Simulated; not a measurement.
# BO−: energies up the ladder

Wanted for BO−: energies up the ladder. Charge -1.

Computed with an electronic-structure code (the levels named in each step, unless a step's input says otherwise).

### 1 Starting point

Bond lengths: B1–O2 1.263 Å.

Coordinates:

```xyz
2

B     0.0000    0.0000    0.0000
O     0.0000    0.0000    1.2634
```

### 2 A rough first relaxation, PBE-D4/def2-SVPD

input.yaml reads:

```yaml
crystal:
  periodic: [false, false, false]
  atoms:
    - { symbol: B, position_ang: [0.0, 0.0, 0.0] }
    - { symbol: O, position_ang: [0.0, 0.0, 1.26342] }
total_charge: -1
basis:
  gaussian: { orbitals: def2-SVPD }
hamiltonian:
  xc: pbe
  dispersion: d4
relax:
  f_tol: 0.03
  max_steps: 200
```

Started as:

```bash
$ dft run input.yaml --threads 2 --pin off --max-ram 5120MiB --backend cpu --events-out ev --progress --plain --runs-dir out
```

The log of the run, cut to the lines that bear on the results:

```text
Warning: RAYON_NUM_THREADS=2 ignored (pool sized by the plan → 2); use --threads N
[...]
Functional definition: PBE
[...]
344 factors; their error is unknown
[...]
mean field -2719.20088715 eV, -99.9287894623 hartree, gradient 2.8e-6 eV, S^2 0.000000; 0 other end points of the search recorded, 0 dependent functions left out
[...]
reference -2719.20091615 eV, -99.9287905280 hartree; 7, 7 occupied and 36, 36 virtual orbitals, 344 factors
relax step   1: F+E_penalty+E_count = -2719.22123079 eV  Δ(F+E_penalty+E_count) = +0.000e0 eV  max|allowed force component| = 1.006e0 eV/Å  Δτ_max = 0.0000 Å  (24 SCF iters, accepted)
[...]
relax step   2: F+E_penalty+E_count = -2719.22856557 eV  Δ(F+E_penalty+E_count) = -7.335e-3 eV  max|allowed force component| = 2.819e-1 eV/Å  Δτ_max = 0.0057 Å  (26 SCF iters, accepted)
[...]
relax step   3: F+E_penalty+E_count = -2719.22915666 eV  Δ(F+E_penalty+E_count) = -5.911e-4 eV  max|allowed force component| = 1.075e-2 eV/Å  Δτ_max = 0.0022 Å  (27 SCF iters, accepted)
344 factors; their error is unknown
[...]
mean field -2719.20881097 eV, -99.9290806573 hartree, gradient 1.2e-5 eV, S^2 0.000000; 1 other end points of the search recorded, 0 dependent functions left out
[...]
reference -2719.20884012 eV, -99.9290817283 hartree; 7, 7 occupied and 36, 36 virtual orbitals, 344 factors
Total energy: -2719.22918580 eV, -99.9298294185 hartree
Atom 0 at    -0.000000    -0.000000     0.007822 Å, force    -0.000000     0.000000    -0.010749 eV/Å
Atom 1 at     0.000000     0.000000     1.255598 Å, force     0.000000     0.000000     0.010749 eV/Å
Dipole moment:     0.000000     0.000000     0.508171 e Å
```

Run time: 1.2 s. Hardware: 2 threads of AMD EPYC (Zen 3), shared host; peak memory 0.096 GiB.

Step by step:

```
step  E - E(step 1) (eV)  largest force component (eV/Å)
   1              0.0000                          1.0064
   2             -0.0073                          0.2819
   3             -0.0079                          0.0107
```

Step 1 is the start.

Before: Bond lengths: B1–O2 1.263 Å.

After: Bond lengths: B1–O2 1.248 Å.

### 3 Relaxation, PBE0-D4/def2-TZVPPD

input.yaml reads:

```yaml
crystal:
  periodic: [false, false, false]
  atoms:
    - { symbol: B, position_ang: [0.0, 0.0, 0.00782196] }
    - { symbol: O, position_ang: [0.0, 0.0, 1.25559804] }
total_charge: -1
basis:
  gaussian: { orbitals: def2-TZVPPD.json }
hamiltonian:
  xc: pbe0
  dispersion: d4
relax:
  f_tol: 0.002
  max_steps: 150
```

Started as:

```bash
$ dft run input.yaml --threads 2 --pin off --max-ram 5120MiB --backend cpu --events-out ev --progress --plain --runs-dir out
```

The log of the run, cut to the lines that bear on the results:

```text
Warning: RAYON_NUM_THREADS=2 ignored (pool sized by the plan → 2); use --threads N
[...]
Functional definition: PBE0
[...]
349 factors; their error is unknown
[...]
mean field -2722.10856512 eV, -100.0356446569 hartree, gradient 2.5e-5 eV, S^2 0.000000; 0 other end points of the search recorded, 0 dependent functions left out
[...]
reference -2722.10858978 eV, -100.0356455628 hartree; 7, 7 occupied and 70, 70 virtual orbitals, 349 factors
relax step   1: F+E_penalty+E_count = -2722.12512074 eV  Δ(F+E_penalty+E_count) = +0.000e0 eV  max|allowed force component| = 1.037e0 eV/Å  Δτ_max = 0.0000 Å  (25 SCF iters, accepted)
[...]
relax step   3: F+E_penalty+E_count = -2722.13289576 eV  Δ(F+E_penalty+E_count) = -4.640e-4 eV  max|allowed force component| = 8.940e-3 eV/Å  Δτ_max = 0.0018 Å  (30 SCF iters, accepted)
[...]
relax step   4: F+E_penalty+E_count = -2722.13289629 eV  Δ(F+E_penalty+E_count) = -5.356e-7 eV  max|allowed force component| = 1.008e-3 eV/Å  Δτ_max = 0.0001 Å  (19 SCF iters, accepted)
349 factors; their error is unknown
mean field -2722.11633951 eV, -100.0359303601 hartree, gradient 1.7e-5 eV, S^2 0.000000; 1 other end points of the search recorded, 0 dependent functions left out
[...]
reference -2722.11636430 eV, -100.0359312715 hartree; 7, 7 occupied and 70, 70 virtual orbitals, 349 factors
Total energy: -2722.13292109 eV, -100.0365397221 hartree
Atom 0 at    -0.000000     0.000000     0.015198 Å, force    -0.000000    -0.000000     0.001008 eV/Å
Atom 1 at     0.000000    -0.000000     1.248222 Å, force     0.000000     0.000000    -0.001008 eV/Å
Dipole moment:     0.000000    -0.000000     0.510504 e Å
```

It took 2.8 s on 2 threads of AMD EPYC (Zen 3), shared host; peak memory 0.11 GiB.

Relaxation path:

| step | E - E(step 1) (eV) | largest force component (eV/Å) |
| --- | --- | --- |
| 1 | 0.0000 | 1.0367 |
| 2 | -0.0073 | 0.2595 |
| 3 | -0.0078 | 0.0089 |
| 4 | -0.0078 | 0.0010 |

Step 1 is the start.

Before: Bond lengths: B1–O2 1.248 Å.

After: Bond lengths: B1–O2 1.233 Å.

### 4 Frequencies, PBE0-D4/def2-TZVPPD

input.yaml reads:

```yaml
crystal:
  periodic: [false, false, false]
  atoms:
    - { symbol: B, position_ang: [0.0, 0.0, 0.01519771] }
    - { symbol: O, position_ang: [0.0, 0.0, 1.24822229] }
total_charge: -1
basis:
  gaussian: { orbitals: def2-TZVPPD.json }
hamiltonian:
  xc: pbe0
  dispersion: d4
phonons: {}
```

Started as:

```bash
$ dft run input.yaml --threads 2 --pin off --max-ram 5120MiB --backend cpu --events-out ev --progress --plain --runs-dir out
```

The log of the run, cut to the lines that bear on the results:

```text
Warning: RAYON_NUM_THREADS=2 ignored (pool sized by the plan → 2); use --threads N
[...]
Functional definition: PBE0
[...]
349 factors; their error is unknown
[...]
mean field -2722.11633951 eV, -100.0359303601 hartree, gradient 2.1e-5 eV, S^2 0.000000; 0 other end points of the search recorded, 0 dependent functions left out
[...]
reference -2722.11636430 eV, -100.0359312715 hartree; 7, 7 occupied and 70, 70 virtual orbitals, 349 factors
[...]
349 factors; their error is unknown
[...]
mean field -2722.11633950 eV, -100.0359303601 hartree, gradient 8.3e-7 eV, S^2 0.000000; 0 other end points of the search recorded, 0 dependent functions left out
[...]
reference -2722.11636430 eV, -100.0359312714 hartree; 7, 7 occupied and 70, 70 virtual orbitals, 349 factors
[...]
349 factors; their error is unknown
[...]
reference -2722.11636430 eV, -100.0359312714 hartree; 7, 7 occupied and 70, 70 virtual orbitals, 349 factors
[...]
349 factors; their error is unknown
[...]
mean field -2722.11610839 eV, -100.0359218667 hartree, gradient 8.4e-7 eV, S^2 0.000000; 0 other end points of the search recorded, 0 dependent functions left out
[...]
reference -2722.11613316 eV, -100.0359227771 hartree; 7, 7 occupied and 70, 70 virtual orbitals, 349 factors
[...]
349 factors; their error is unknown
mean field -2722.11611058 eV, -100.0359219471 hartree, gradient 8.3e-7 eV, S^2 0.000000; 0 other end points of the search recorded, 0 dependent functions left out
[...]
reference -2722.11613540 eV, -100.0359228593 hartree; 7, 7 occupied and 70, 70 virtual orbitals, 349 factors
Total energy: -2722.13292109 eV, -100.0365397221 hartree
Atom 0 at     0.000000     0.000000     0.015198 Å, force    -0.000000     0.000000     0.001007 eV/Å
Atom 1 at     0.000000     0.000000     1.248222 Å, force     0.000000    -0.000000    -0.001007 eV/Å
Dipole moment:     0.000000     0.000000     0.510503 e Å
Vibrations: 1761.48 cm⁻¹, zero-point energy 0.109198 eV
```

Wall time 5.4 s (2 threads of AMD EPYC (Zen 3), shared host); peak memory 0.11 GiB.

Harmonic frequencies (cm⁻¹; negative: imaginary): 1761.

### 5 Single point, PBE-D4/def2-TZVPPD

Changes to input.yaml since step 4:

```diff
@@ -9,4 +9,3 @@
 hamiltonian:
-  xc: pbe0
+  xc: pbe
   dispersion: d4
-phonons: {}
```

Started as:

```bash
$ dft run input.yaml --threads 2 --pin off --max-ram 5120MiB --backend cpu --events-out ev --progress --plain --runs-dir out
```

The log of the run:

```text
Warning: RAYON_NUM_THREADS=2 ignored (pool sized by the plan → 2); use --threads N
Engine: dft, x86_64-unknown-linux-gnu
Functional definition: PBE
  parameter kappa = 0.804
  parameter beta = 0.06672455060314922
  exchange = pbe_x(kappa = kappa, mu = beta*pi^2/3)
  correlation = pbe_c(beta = beta)
349 factors; their error is unknown
mean field evaluation 1: about -2715.7699 eV, gradient 5.7e1 eV
mean field evaluation 2: about -2691.2873 eV, gradient 1.3e2 eV
mean field evaluation 4: about -2722.1543 eV, gradient 3.6e0 eV
mean field evaluation 8: about -2722.1977 eV, gradient 1.6e-2 eV
mean field -2722.19774883 eV, -100.0389220977 hartree, gradient 7.7e-5 eV, S^2 0.000000; 0 other end points of the search recorded, 0 dependent functions left out
reference -2722.19778053 eV, -100.0389232625 hartree; 7, 7 occupied and 70, 70 virtual orbitals, 349 factors
Total energy: -2722.21812807 eV, -100.0396710208 hartree
```

Run time: 0.43 s. Hardware: 2 threads of AMD EPYC (Zen 3), shared host; peak memory 0.089 GiB.

### 6 Single point, r2SCAN-D4/def2-TZVPPD

Changes to input.yaml since step 5:

```diff
@@ -9,3 +9,3 @@
 hamiltonian:
-  xc: pbe
+  xc: r2scan
   dispersion: d4
```

Started as:

```bash
$ dft run input.yaml --threads 2 --pin off --max-ram 5120MiB --backend cpu --events-out ev --progress --plain --runs-dir out
```

The log of the run:

```text
Warning: RAYON_NUM_THREADS=2 ignored (pool sized by the plan → 2); use --threads N
Engine: dft, x86_64-unknown-linux-gnu
Functional definition: r2SCAN
  parameter k0 = 0.174
  parameter k1 = 0.065
  parameter a1 = 4.9479
  exchange = r2scan_x(k0 = k0, k1 = k1, a1 = a1)
  correlation = r2scan_c
349 factors; their error is unknown
mean field evaluation 1: about -2719.5878 eV, gradient 4.6e1 eV
mean field evaluation 2: about -2706.2597 eV, gradient 9.9e1 eV
mean field evaluation 4: about -2723.8543 eV, gradient 1.4e0 eV
mean field evaluation 8: about -2723.8605 eV, gradient 2.4e-2 eV
mean field -2723.86046106 eV, -100.1000256449 hartree, gradient 1.7e-5 eV, S^2 0.000000; 0 other end points of the search recorded, 0 dependent functions left out
reference -2723.86047230 eV, -100.1000260582 hartree; 7, 7 occupied and 70, 70 virtual orbitals, 349 factors
Total energy: -2723.86482184 eV, -100.1001859007 hartree
```

Run time: 0.93 s. Hardware: 2 threads of AMD EPYC (Zen 3), shared host; peak memory 0.096 GiB.

### 7 Single point, B3LYP-D4/def2-TZVPPD

Changes to input.yaml since step 6:

```diff
@@ -9,3 +9,3 @@
 hamiltonian:
-  xc: r2scan
+  xc: { name: B3LYP }
   dispersion: d4
```

Started as:

```bash
$ dft run input.yaml --threads 2 --pin off --max-ram 5120MiB --backend cpu --events-out ev --progress --plain --runs-dir out
```

The log of the run:

```text
Warning: RAYON_NUM_THREADS=2 ignored (pool sized by the plan → 2); use --threads N
Engine: dft, x86_64-unknown-linux-gnu
Functional definition: B3LYP
  parameter a0 = 0.2
  parameter ax = 0.72
  parameter ac = 0.81
  exchange = (1 - a0 - ax)*slater_x + ax*b88_x + a0*exact_x
  correlation = (1 - ac)*vwn_rpa_c + ac*lyp_c
349 factors; their error is unknown
mean field evaluation 1: about -2722.9369 eV, gradient 3.7e1 eV
mean field evaluation 2: about -2715.5062 eV, gradient 7.8e1 eV
mean field evaluation 4: about -2725.6200 eV, gradient 7.4e-1 eV
mean field evaluation 8: about -2725.6278 eV, gradient 5.6e-3 eV
mean field -2725.62777766 eV, -100.1649733322 hartree, gradient 3.5e-5 eV, S^2 0.000000; 0 other end points of the search recorded, 0 dependent functions left out
reference -2725.62794954 eV, -100.1649796488 hartree; 7, 7 occupied and 70, 70 virtual orbitals, 349 factors
Total energy: -2725.66137308 eV, -100.1662079410 hartree
```

Run time: 0.54 s. Hardware: 2 threads of AMD EPYC (Zen 3), shared host; peak memory 0.098 GiB.

### 8 Single point, wB97M-V/def2-TZVPPD

Changes to input.yaml since step 7:

```diff
@@ -9,3 +9,2 @@
 hamiltonian:
-  xc: { name: B3LYP }
-  dispersion: d4
+  xc: { name: wB97M-V }
```

Started as:

```bash
$ dft run input.yaml --threads 2 --pin off --max-ram 5120MiB --backend cpu --events-out ev --progress --plain --runs-dir out
```

The log of the run, cut to the lines that bear on the results:

```text
Warning: RAYON_NUM_THREADS=2 ignored (pool sized by the plan → 2); use --threads N
[...]
Functional definition: wB97M-V
[...]
  gx(w, u) = 1 - cx + cx01*u + cx10*w
  gss(w, u) = css00 + css04*u^4 + css10*w + css20*w^2 + css43*w^4*u^3
  gos(w, u) = cos00 + cos10*w + (cos20 + cos21*u)*w^2 + (cos60 + cos61*u)*w^6
[...]
      + integral(e_c_pw_mod_opposite_spin*gos(b97_w_opposite, b97_u_opposite)) + vv10(b, c)
349 factors; their error is unknown
113 factors; integrals over basis functions are off by at most 4.6e-5 eV
[...]
mean field -2724.77103983 eV, -100.1334887978 hartree, gradient 3.7e-5 eV, S^2 0.000000; 0 other end points of the search recorded, 0 dependent functions left out
reference -2724.77107951 eV, -100.1334902558 hartree; 7, 7 occupied and 70, 70 virtual orbitals, 349 factors
Total energy: -2724.77107951 eV, -100.1334902558 hartree
```

It took 1.4 s on 2 threads of AMD EPYC (Zen 3), shared host; peak memory 0.12 GiB.

### 9 Single point, B2PLYP/def2-TZVPPD

Changes to input.yaml since step 8:

```diff
@@ -9,2 +9,2 @@
 hamiltonian:
-  xc: { name: wB97M-V }
+  xc: { name: B2PLYP }
```

Started as:

```bash
$ dft run input.yaml --threads 2 --pin off --max-ram 5120MiB --backend cpu --events-out ev --progress --plain --runs-dir out
```

The log of the run, cut to the lines that bear on the results:

```text
Warning: RAYON_NUM_THREADS=2 ignored (pool sized by the plan → 2); use --threads N
[...]
Functional definition: B2PLYP
[...]
478 factors; integrals over basis functions are off by at most 1.3e-3 eV
[...]
mean field -2720.56242286 eV, -99.9788249765 hartree, gradient 1.2e-6 eV, S^2 0.000000; 0 other end points of the search recorded, 0 dependent functions left out
2 core orbitals not correlated: weight in the atoms' cores, before any rotation towards them, 1.000 or more for the frozen orbitals, at most 0.000 for the correlated occupied ones
reference -2720.56252872 eV, -99.9788288669 hartree; 5, 5 occupied and 70, 70 virtual orbitals, 478 factors
second order -11.18860253 eV of doubles, -0.00000000 eV of singles
Total energy: -2723.58345140 eV, -100.0898457278 hartree
```

Run time: 0.92 s. Hardware: 2 threads of AMD EPYC (Zen 3), shared host; peak memory 0.1 GiB.

### 10 Single point, LDA/def2-TZVPPD

Changes to input.yaml since step 9:

```diff
@@ -9,2 +9,2 @@
 hamiltonian:
-  xc: { name: B2PLYP }
+  xc: lda
```

Started as:

```bash
$ dft run input.yaml --threads 2 --pin off --max-ram 5120MiB --backend cpu --events-out ev --progress --plain --runs-dir out
```

The log of the run:

```text
Warning: RAYON_NUM_THREADS=2 ignored (pool sized by the plan → 2); use --threads N
Engine: dft, x86_64-unknown-linux-gnu
Functional definition: SPW92
  exchange = slater_x
  correlation = pw_c
349 factors; their error is unknown
mean field evaluation 1: about -2696.4690 eV, gradient 5.9e1 eV
mean field evaluation 2: about -2670.6656 eV, gradient 1.3e2 eV
mean field evaluation 4: about -2703.2350 eV, gradient 3.3e0 eV
mean field evaluation 8: about -2703.2675 eV, gradient 1.4e-2 eV
mean field -2703.26632307 eV, -99.3432050332 hartree, gradient 2.2e-5 eV, S^2 0.000000; 0 other end points of the search recorded, 0 dependent functions left out
reference -2703.26635405 eV, -99.3432061715 hartree; 7, 7 occupied and 70, 70 virtual orbitals, 349 factors
Total energy: -2703.26635405 eV, -99.3432061715 hartree
```

Run time: 0.35 s. Hardware: 2 threads of AMD EPYC (Zen 3), shared host; peak memory 0.085 GiB.

### 11 Single point, PBE0-D4/def2-SVPD

Changes to input.yaml since step 10:

```diff
@@ -7,4 +7,5 @@
 basis:
-  gaussian: { orbitals: def2-TZVPPD.json }
+  gaussian: { orbitals: def2-SVPD }
 hamiltonian:
-  xc: lda
+  xc: pbe0
+  dispersion: d4
```

Started as:

```bash
$ dft run input.yaml --threads 2 --pin off --max-ram 5120MiB --backend cpu --events-out ev --progress --plain --runs-dir out
```

The log of the run:

```text
Warning: RAYON_NUM_THREADS=2 ignored (pool sized by the plan → 2); use --threads N
Engine: dft, x86_64-unknown-linux-gnu
Functional definition: PBE0
  parameter a = 0.25
  parameter kappa = 0.804
  parameter beta = 0.06672455060314922
  exchange = (1 - a)*pbe_x(kappa = kappa, mu = beta*pi^2/3) + a*exact_x
  correlation = pbe_c(beta = beta)
344 factors; their error is unknown
mean field evaluation 1: about -2716.8645 eV, gradient 3.3e1 eV
mean field evaluation 2: about -2711.7817 eV, gradient 6.3e1 eV
mean field evaluation 4: about -2719.1046 eV, gradient 2.2e-1 eV
mean field evaluation 8: about -2719.1104 eV, gradient 7.5e-3 eV
mean field -2719.11038349 eV, -99.9254635142 hartree, gradient 1.6e-5 eV, S^2 0.000000; 0 other end points of the search recorded, 0 dependent functions left out
reference -2719.11040471 eV, -99.9254642940 hartree; 7, 7 occupied and 36, 36 virtual orbitals, 344 factors
Total energy: -2719.12696150 eV, -99.9260727446 hartree
```

Wall time 0.35 s (2 threads of AMD EPYC (Zen 3), shared host); peak memory 0.082 GiB.

### 12 Single point, PBE-D4/def2-SVPD

Changes to input.yaml since step 11:

```diff
@@ -9,3 +9,3 @@
 hamiltonian:
-  xc: pbe0
+  xc: pbe
   dispersion: d4
```

Started as:

```bash
$ dft run input.yaml --threads 2 --pin off --max-ram 5120MiB --backend cpu --events-out ev --progress --plain --runs-dir out
```

The log of the run:

```text
Warning: RAYON_NUM_THREADS=2 ignored (pool sized by the plan → 2); use --threads N
Engine: dft, x86_64-unknown-linux-gnu
Functional definition: PBE
  parameter kappa = 0.804
  parameter beta = 0.06672455060314922
  exchange = pbe_x(kappa = kappa, mu = beta*pi^2/3)
  correlation = pbe_c(beta = beta)
344 factors; their error is unknown
mean field evaluation 1: about -2713.3266 eV, gradient 5.4e1 eV
mean field evaluation 2: about -2692.9908 eV, gradient 1.1e2 eV
mean field evaluation 4: about -2719.2096 eV, gradient 1.5e0 eV
mean field evaluation 8: about -2719.2010 eV, gradient 3.9e-2 eV
mean field -2719.20095563 eV, -99.9287919788 hartree, gradient 4.3e-5 eV, S^2 0.000000; 0 other end points of the search recorded, 0 dependent functions left out
reference -2719.20098489 eV, -99.9287930541 hartree; 7, 7 occupied and 36, 36 virtual orbitals, 344 factors
Total energy: -2719.22133243 eV, -99.9295408124 hartree
```

Run time: 0.34 s. Hardware: 2 threads of AMD EPYC (Zen 3), shared host; peak memory 0.08 GiB.

### 13 Single point, CCSD(T)/def2-TZVPPD

Changes to input.yaml since step 12:

```diff
@@ -7,5 +7,4 @@
 basis:
-  gaussian: { orbitals: def2-SVPD }
-hamiltonian:
-  xc: pbe
-  dispersion: d4
+  gaussian: { orbitals: def2-TZVPPD.json }
+correlation:
+  method: ccsd_t
```

Started as:

```bash
$ dft run input.yaml --threads 2 --pin off --max-ram 5120MiB --backend cpu --events-out ev --progress --plain --runs-dir out
```

The log of the run, cut to the lines that bear on the results:

```text
Warning: RAYON_NUM_THREADS=2 ignored (pool sized by the plan → 2); use --threads N
[...]
Functional definition: HF
[...]
478 factors; integrals over basis functions are off by at most 1.3e-3 eV
[...]
mean field -2710.60199495 eV, -99.6127860025 hartree, gradient 1.6e-6 eV, S^2 0.000000; 0 other end points of the search recorded, 0 dependent functions left out
2 core orbitals not correlated: weight in the atoms' cores, before any rotation towards them, 1.000 or more for the frozen orbitals, at most 0.000 for the correlated occupied ones
reference -2710.60199495 eV, -99.6127860025 hartree; 5, 5 occupied and 70, 70 virtual orbitals, 478 factors
second order -9.04494215 eV of doubles, -0.00000000 eV of singles
cycle   1  -8.75214310 eV  change    2.9e-1 eV  update   9.8e-2
[...]
cycle  10  -9.12299999 eV  change    3.2e-6 eV  update   9.1e-6
perturbative correction -0.44036352 eV, -0.0161830608 hartree
Total energy: -2720.16535846 eV, -99.9642331292 hartree
```

Run time: 1.6 s. Hardware: 2 threads of AMD EPYC (Zen 3), shared host; peak memory 0.17 GiB.

### 14 Single point, CCSD(T)/def2-QZVPPD

Changes to input.yaml since step 13:

```diff
@@ -7,3 +7,3 @@
 basis:
-  gaussian: { orbitals: def2-TZVPPD.json }
+  gaussian: { orbitals: def2-QZVPPD.json }
 correlation:
```

Started as:

```bash
$ dft run input.yaml --threads 2 --pin off --max-ram 5120MiB --backend cpu --events-out ev --progress --plain --runs-dir out
```

The log of the run, cut to the lines that bear on the results:

```text
Warning: RAYON_NUM_THREADS=2 ignored (pool sized by the plan → 2); use --threads N
[...]
Functional definition: HF
[...]
778 factors; integrals over basis functions are off by at most 1.3e-3 eV
[...]
mean field -2710.72623307 eV, -99.6173516689 hartree, gradient 1.4e-6 eV, S^2 0.000000; 0 other end points of the search recorded, 0 dependent functions left out
2 core orbitals not correlated: weight in the atoms' cores, before any rotation towards them, 1.000 or more for the frozen orbitals, at most 0.000 for the correlated occupied ones
reference -2710.72623307 eV, -99.6173516689 hartree; 5, 5 occupied and 122, 122 virtual orbitals, 778 factors
second order -9.69668276 eV of doubles, -0.00000000 eV of singles
cycle   1  -9.30047929 eV  change    4.0e-1 eV  update   9.6e-2
[...]
cycle  10  -9.67565994 eV  change   -8.9e-7 eV  update   9.0e-6
perturbative correction -0.48280043 eV, -0.0177425885 hartree
Total energy: -2720.88469343 eV, -99.9906682018 hartree
```

Run time: 5.2 s. Hardware: 2 threads of AMD EPYC (Zen 3), shared host; peak memory 0.5 GiB.

### 15 Extrapolation to the basis-set limit

CCSD(T)/CBS estimate, frozen core: CCSD(T) correlation extrapolated, from def2-TZVPPD and def2-QZVPPD: mean field -2710.7433 eV, total -2721.3426 eV. The exponents are 7.88 (mean field) and 2.97 (correlation).

(Continued in part 2 of 2.)
